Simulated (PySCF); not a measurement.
## Assignment exercise: C$_{5}$H$_{10}$O

Structure with atom numbers: `[CH2:1]=[CH:2][O:3][CH:4]([CH3:5])[CH3:6]`. Each H is labelled by its parent atom. Ha(C1) is cis to O3; Hb(C1) is trans to O3.

Theory: shieldings: GIAO PBE0/pcSseg-1, geometry: GFN2-xTB, in PySCF 2.14.0 with density-fitted response routines (single conformer, in vacuum, no relativistic terms, one averaged value for each set of equivalent atoms).

Referencing at the same level of theory: 13C and 1H vs TMS.

Q: Assign these signals to the numbered atoms. 13C{1H} NMR (computed): δ 158.5, 86.5, 70.1, 22.9.

A: 
```tsv
δ (ppm)	atoms	environment	reason
158.5	C2	alkene carbon bearing oxygen	an sp2 carbon further deshielded by the attached heteroatom
86.5	C1	β carbon of an enol-ether or enamine type C=C	the O or N lone pair pushes π density onto this β carbon and shields it
70.1	C4	sp3 CH bonded to O	pulled downfield by the heteroatom
22.9	C5/C6	methyl carbon	saturated and bonded to C and H only
```

Q: Assign these signals to the numbered atoms. 1H NMR (500 MHz, computed): δ 6.63 (m, 1H), 4.17 (sept, 1H), 4.14 (m, 1H), 4.00 (m, 1H), 1.28 (d, 6H).

A: 
| δ (ppm) | atoms | environment | reason |
| --- | --- | --- | --- |
| 6.63 | H(C2) | hydrogen on an alkene carbon bearing oxygen | a vinylic proton, deshielded by the sp2 carbon and the C=C anisotropy |
| 4.17 | H(C4) | hydrogen on an sp3 CH bonded to O | its carbon carries O, an electronegative neighbour |
| 4.14 | Hb(C1) | hydrogen on a β carbon of an enol-ether or enamine type C=C | lone-pair donation from O or N shields it, upfield of ordinary alkene protons |
| 4.00 | Ha(C1) | hydrogen on a β carbon of an enol-ether or enamine type C=C | – |
| 1.28 | H(C5)/H(C6) | hydrogen on a methyl carbon | – |

H(C4) and Hb(C1) lie closer than the usual error of such a calculation, so a measured spectrum could show them in the other order.

Shifts are as computed. Against solution values, carbons near 30 ppm lie about +3 ppm off and those near 130 ppm about +5 ppm. Of 1211 compounds with measured shifts, 218 miss one by over three times the rms of a fit or turn the order of signals round; such compounds aren't used in these exercises. Multiplicities follow the n + 1 count of equivalent neighbours, as no J values were calculated; m marks all less simple cases, F and P coupling included.

Timing: the PBE0/pcSseg-1 NMR shielding run behind this (16 atoms in its input) needed 13 s on one thread (processor not recorded).
